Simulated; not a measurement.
Molecule: C3H8BS (charge 0, doublet). It need not be the lowest isomer of its formula. SMILES: CB(C)S[CH2]
Structure (B3LYP-D3(BJ)/def2-TZVP minimum search):
```xyz
13

C      1.9351    -0.8214    -0.1818
S      0.9797     0.5408     0.1978
B     -0.7592     0.0786    -0.0025
C     -1.1861    -1.3612    -0.4535
C     -1.7945     1.2149     0.3059
H      1.5003    -1.7613    -0.4816
H      3.0063    -0.7143    -0.1122
H     -0.8176    -2.1218     0.2426
H     -0.7596    -1.6152    -1.4294
H     -2.2695    -1.4704    -0.5241
H     -2.4808     0.8845     1.0939
H     -1.3624     2.1690     0.6099
H     -2.4230     1.3900    -0.5747
```
Charge 0, spin multiplicity 2.


Wanted: enthalpy of formation at 298 K (from the atomisation energy, B3LYP-D3(BJ)/def2-TZVP harmonic zero-point and thermal terms from the program, and the atoms' enthalpies of formation in the G2/97 table, which holds older values for B and Si; no spin-orbit terms, and no core term in the frozen-core levels), in kcal/mol. Cores are frozen in the correlated levels unless marked. Open shells are spin-unrestricted. Spin-orbit coupling is left out. Non-relativistic unless marked X2C. The coupled-cluster limit lacks core correlation, which all-electron functionals hold. CBS marks a two-point X^-3 extrapolation of the correlation energy; Hartree-Fock from the larger set. [CCSD(T)-MP2]/basis is that difference in the basis named.

```json
[
 {"level": "HF/cc-pV(T+d)Z", "program": "unnamed code", "enthalpy of formation at 298 K (kcal/mol)": "286.2", "minus last row": "276.0"},
 {"level": "PBE-D4/def2-TZVPD", "program": "unnamed code + dftd4", "enthalpy of formation at 298 K (kcal/mol)": "-19.4", "minus last row": "-29.6"},
 {"level": "BLYP/def2-TZVPD", "program": "unnamed code", "enthalpy of formation at 298 K (kcal/mol)": "23.9", "minus last row": "13.7"},
 {"level": "revPBE-D3(BJ)/def2-TZVPD", "program": "unnamed code + dftd3", "enthalpy of formation at 298 K (kcal/mol)": "8.7", "minus last row": "-1.5"},
 {"level": "PBE0-D4/def2-TZVP", "program": "unnamed code + dftd4", "enthalpy of formation at 298 K (kcal/mol)": "-5.6", "minus last row": "-15.8"},
 {"level": "BHLYP-D3(BJ)/def2-TZVPD", "program": "unnamed code + dftd3", "enthalpy of formation at 298 K (kcal/mol)": "27.1", "minus last row": "16.9"},
 {"level": "BHLYP-D4/def2-TZVPD", "program": "unnamed code + dftd4", "enthalpy of formation at 298 K (kcal/mol)": "28.6", "minus last row": "18.4"},
 {"level": "CAM-B3LYP-D4/def2-TZVPD", "program": "unnamed code + dftd4", "enthalpy of formation at 298 K (kcal/mol)": "1.3", "minus last row": "-8.9"},
 {"level": "CAM-B3LYP/def2-TZVPD", "program": "unnamed code", "enthalpy of formation at 298 K (kcal/mol)": "6.7", "minus last row": "-3.5"},
 {"level": "LC-wPBE-D4/def2-TZVPD", "program": "unnamed code + dftd4", "enthalpy of formation at 298 K (kcal/mol)": "0.8", "minus last row": "-9.4"},
 {"level": "B2GP-PLYP-D4/def2-TZVPD", "program": "unnamed code + dftd4", "enthalpy of formation at 298 K (kcal/mol)": "20.6", "minus last row": "10.4"},
 {"level": "RPA@PBE/cc-pV(T+d)Z", "program": "unnamed code", "enthalpy of formation at 298 K (kcal/mol)": "86.3", "minus last row": "76.1"},
 {"level": "RPA@PBE/cc-pV(Q+d)Z", "program": "unnamed code", "enthalpy of formation at 298 K (kcal/mol)": "73.1", "minus last row": "62.9"},
 {"level": "RI-MP2/cc-pV(T+d)Z", "program": "unnamed code", "enthalpy of formation at 298 K (kcal/mol)": "25.1", "minus last row": "14.9"},
 {"level": "RI-MP2/CBS(cc-pV(T+d)Z,cc-pV(Q+d)Z)", "program": "unnamed code", "enthalpy of formation at 298 K (kcal/mol)": "-2.2", "minus last row": "-12.4"},
 {"level": "CCSD/6-31G", "program": "unnamed code", "enthalpy of formation at 298 K (kcal/mol)": "183.9", "minus last row": "173.7"},
 {"level": "CCSD/6-31G*", "program": "unnamed code", "enthalpy of formation at 298 K (kcal/mol)": "118.9", "minus last row": "108.7"},
 {"level": "CCSD(T)/6-31G*", "program": "unnamed code", "enthalpy of formation at 298 K (kcal/mol)": "109.5", "minus last row": "99.3"},
 {"level": "X2C-CCSD(T)/cc-pVTZ-DK", "program": "unnamed code", "enthalpy of formation at 298 K (kcal/mol)": "39.4", "minus last row": "29.2"},
 {"level": "RI-MP2/CBS(cc-pV(T+d)Z,cc-pV(Q+d)Z)+[CCSD(T)-MP2]/cc-pV(Q+d)Z", "program": "unnamed code", "enthalpy of formation at 298 K (kcal/mol)": "10.1", "minus last row": "-0.1"},
 {"level": "CCSD(T)/CBS(cc-pV(T+d)Z,cc-pV(Q+d)Z)", "program": "unnamed code", "enthalpy of formation at 298 K (kcal/mol)": "10.2", "minus last row": "0.0"}
]
```
